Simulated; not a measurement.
`CO[SiH]`. The species carries charge 0 and has multiplicity 1.

Z-matrix (Å, degrees):
```
C
O 1 1.410
H 1 1.095 2 110.9
H 1 1.092 2 109.2 3 120.7
H 1 1.092 2 109.2 3 -120.7
Si 2 1.639 1 130.6 3 0.2
H 6 1.552 2 97.1 1 -0.0
```

List the harmonic frequencies (cm⁻¹, unscaled) at PBE0-D4/def2-TZVP. (Best estimate.)

The program gave: 147, 306, 364, 760, 889, 1149, 1180, 1197, 1467, 1488, 1494, 1907, 3026, 3108, 3120.

Is this a minimum?

Yes, all 15 modes are real.

Give the ideal-gas thermochemistry at 298.15 K and 1 bar (rigid rotor, harmonic oscillator; point group Cs, symmetry number 1).

Zero-point energy 129.2 kJ/mol; H(298) − E = 143.4 kJ/mol; entropy 279.5 J/(mol·K), of which translation 159.9, rotation 95.5, vibration 24.1; G(298) − E = 60.1 kJ/mol.

Wall times of runs on this molecule (7 atoms): PBE0-D4/def2-TZVP relaxation, 11 s; PBE0-D4/def2-TZVP vibrational analysis, 39 s. They ran on 2 threads (processor not recorded). The program was a development build.
